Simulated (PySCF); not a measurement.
C₃H₈. Atoms are numbered in the order given.

```xyz
11

C      1.2736     0.0000     0.2592
C      0.0000     0.0000    -0.5856
C     -1.2736     0.0000     0.2592
H      2.1787     0.0000    -0.3690
H      1.3177     0.8890     0.9107
H      1.3177    -0.8890     0.9107
H      0.0000    -0.8811    -1.2510
H      0.0000     0.8811    -1.2510
H     -2.1787     0.0000    -0.3690
H     -1.3177    -0.8890     0.9107
H     -1.3177     0.8890     0.9107
```
Charge 0, spin multiplicity 1.

Coordinates come from a ωB97X-D3(BJ)/def2-SVP optimisation.

Computed with PBE/def2-TZVPD in PySCF.

ESP charges are fitted to the potential on shells at 1.4 to 2.0 van der Waals radii. Atomic charges (e):

| atom | ESP fit | meta-Löwdin | IAO |
|---|---|---|---|
| C1 | … | -0.34 | -0.43 |
| C2 | … | -0.18 | -0.25 |
| C3 | … | -0.34 | -0.43 |
| H4 | … | 0.11 | 0.14 |
| H5 | … | 0.11 | 0.14 |
| H6 | … | 0.11 | 0.14 |
| H7 | … | 0.10 | 0.13 |
| H8 | … | 0.10 | 0.13 |
| H9 | … | 0.11 | 0.14 |
| H10 | … | 0.11 | 0.14 |
| H11 | … | 0.11 | 0.14 |

### Question
Some entries are withheld; supply them. (An estimate is asked for; the answer gives what the named calculation found.)

### Answer

- C1, ESP fit: -0.47
- C2, ESP fit: 0.38
- C3, ESP fit: -0.47
- H4, ESP fit: 0.09
- H5, ESP fit: 0.11
- H6, ESP fit: 0.11
- H7, ESP fit: -0.04
- H8, ESP fit: -0.04
- H9, ESP fit: 0.09
- H10, ESP fit: 0.11
- H11, ESP fit: 0.11
